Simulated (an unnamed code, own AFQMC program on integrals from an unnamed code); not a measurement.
# Atomization energy of C2H7AlO2, singlet

| atom | x (Å) | y (Å) | z (Å) |
| --- | --- | --- | --- |
| C | -1.5927 | -0.5948 | 0.5776 |
| C | -0.5524 | -0.5224 | -0.5413 |
| Al | 1.0619 | 0.4980 | -0.1345 |
| O | 2.4632 | 0.5407 | -1.1085 |
| O | 1.0976 | 1.4362 | 1.2858 |
| H | -1.9260 | 0.4068 | 0.8901 |
| H | -2.4896 | -1.1601 | 0.2741 |
| H | -1.1892 | -1.0840 | 1.4782 |
| H | -0.2507 | -1.5382 | -0.8571 |
| H | -0.9993 | -0.0759 | -1.4500 |
| H | 2.6050 | 0.0686 | -1.9292 |
| H | 1.8491 | 1.9701 | 1.5487 |

Atoms in their ground-state spins without spin–orbit coupling (mostly on UHF) minus the molecule (RHF), without zero-point energy. The geometry is a stationary point, not shown to be a minimum.

Basis def2-SVP. Only valence electrons are correlated. AFQMC by an in-house program on the Cholesky factors that the unnamed code writes for its CCSD(T) run. ph-AFQMC/CISD is guided by a CISD state made of CCSD amplitudes; releasing the constraint for a short imaginary time cuts its bias at the price of noise, slowly where states lie close. Error bars are statistical, one sigma. The errors of all members are added in quadrature.

No full CI on the walks' own integrals is used here. The released AFQMC energy serves as the reference, which it does only where one determinant dominates, the energy is flat over the last release times and near the phaseless one (40 meV or 2 meV an electron, half that with transition metals). On small molecules, where full CI could be run and the noise was under 10 meV, such values lay within 10 meV of it in 19 cases of 20, a flattering rate, since the rule was set on those same cases; what remains of the bias isn't in the error bar. Each member takes its own surest rung, up to full CI.

The best estimate is CCSD(T) at the basis-set limit (CBS: def2-TZVPP and def2-QZVPP, with their diffuse functions for anions and beside diffuse sets, CCSD(T) itself extrapolated) plus the step from CCSD(T) to AFQMC with the constraint released in def2-SVP. Rows without CBS are in def2-SVP, the functionals in def2-TZVP; B2PLYP and the wave-function rows carry a basis error of their own. Core correlation and relativity beyond core potentials are missing, and ± holds the sampling alone.

Cautions: C₂H₇AlO₂ (singlet): the released value is read at 0.90 1/Eh with a noise of 15 meV, more than in the cases checked (meV from the phaseless value at times in 1/Eh: 5 ± 12 at 0.21, -1 ± 12 at 0.42, 27 ± 12 at 0.63, 11 ± 15 at 0.90); other spins of the molecule weren't checked.

Best estimate: 4671.8 ± 1.4 kJ/mol.

```
         level  atomization energy (kJ/mol)  error against the best estimate (kJ/mol)
            HF                       3428.7                             -1243.0 ± 1.4
           MP2                       4469.0                              -202.8 ± 1.4
          CCSD                       4363.7                              -308.1 ± 1.4
       CCSD(T)                       4400.0                              -271.7 ± 1.4
 ph-AFQMC/CISD                 4406.3 ± 1.0                              -265.5 ± 1.8
released AFQMC                 4404.0 ± 1.4                                    -267.8
        HF/CBS                       3423.5                             -1248.3 ± 1.4
       MP2/CBS                       4760.0                                88.2 ± 1.4
   CCSD(T)/CBS                       4667.7                                -4.1 ± 1.4
           PBE                       4677.0                                 5.2 ± 1.4
        r2SCAN                       4643.2                               -28.5 ± 1.4
          PBE0                       4597.0                               -74.8 ± 1.4
         B3LYP                       4592.5                               -79.3 ± 1.4
       wB97M-V                       4646.1                               -25.7 ± 1.4
        B2PLYP                       4577.6                               -94.2 ± 1.4
```

Correlation beyond CCSD(T) adds 4.1 ± 1.4 kJ/mol. Going to the basis-set limit adds 267.7 kJ/mol at CCSD(T). The perturbative (T) step is worth +36.3 kJ/mol. The functionals spread over 99.4 kJ/mol; PBE comes nearest and B2PLYP is 94.2 kJ/mol too low.

Best estimates are given only where the step beyond CCSD(T) is under 0.3 eV and no member's determinant is very poor (T1 over 0.05, or 0.07 for open shells, ⟨S²⟩ too high by 0.3, two states mixed), so the hardest cases are missing from such tables.

The functionals ran in a triple-zeta set and keep a basis error of their own, a few kJ/mol for each bond in atomization energies and more for double hybrids, so close places among them and the extrapolated levels can swap.

Each member of a difference takes its own highest rung, so a best estimate needn't equal the limit plus the step of one row. Released energies are given only where the last usable release times agree within the noise; a slower fall can still hide under it.

Cost (inputs of 12 atoms), wall time on AMD EPYC 7R13 (Zen 3): PBE/def2-SVP in the unnamed code, 3.6 s on one thread; CCSD(T)/def2-SVP in the unnamed code, 4.2 s on one NVIDIA H100 GPU, with one thread; PBE0/def2-SVP in the unnamed code, 4.4 s on one thread; B2PLYP/def2-SVP in the unnamed code, 5.5 s on one thread; wB97M-V/def2-SVP in the unnamed code, 18 s on one thread. Each time covers all that its run computed. The hosts and some GPUs were shared, and the unnamed code was a development build.
